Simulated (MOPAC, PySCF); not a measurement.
C4H6, SMILES `C=CC=C` (C–C–C–C torsion 180°), neutral singlet in the gas phase. 

Cartesian coordinates (Å):
SMILES: C(=C)C=C
```xyz
10

C     -1.8165     0.3038    -0.0918
C     -0.5030     0.4798    -0.2441
C      0.5030    -0.4798     0.1736
C      1.8165    -0.3038     0.0213
H     -2.2148    -0.5940     0.3666
H     -2.5319     1.0463    -0.4183
H     -0.1357     1.3914    -0.7077
H      0.1357    -1.3914     0.6372
H      2.5319    -1.0463     0.3477
H      2.2148     0.5940    -0.4371
```
Charge 0, spin multiplicity 1.

All levels are single points at this geometry (B3LYP-D3(BJ)/def2-TZVP); Pople sets use spherical d functions. Orbital energies aren't observables, and empty levels follow the basis.

```csv
level,HOMO (eV),LUMO (eV),gap (eV),dipole (D),"vertical IE, Delta-SCF (eV)"
TPSSh-D3(BJ)/def2-TZVP in PySCF,-6.20,-1.26,4.94,0.00,8.77
B3LYP/3-21G in PySCF,-6.32,-0.54,5.77,0.00,–
BP86/6-31G* in PySCF,-5.56,-1.46,4.10,0.00,–
M06-2X/6-31G* in PySCF,-7.66,0.46,8.12,0.00,–
PBE/6-31G* in PySCF,-5.47,-1.37,4.10,0.00,8.67
HF/STO-3G in PySCF,-7.20,6.64,13.84,0.00,–
AM1 in MOPAC,-9.37,0.42,9.79,0.00,–
PM3 in MOPAC,-9.45,0.22,9.68,0.00,–
PM6 in MOPAC,-9.56,0.21,9.78,0.00,–
```
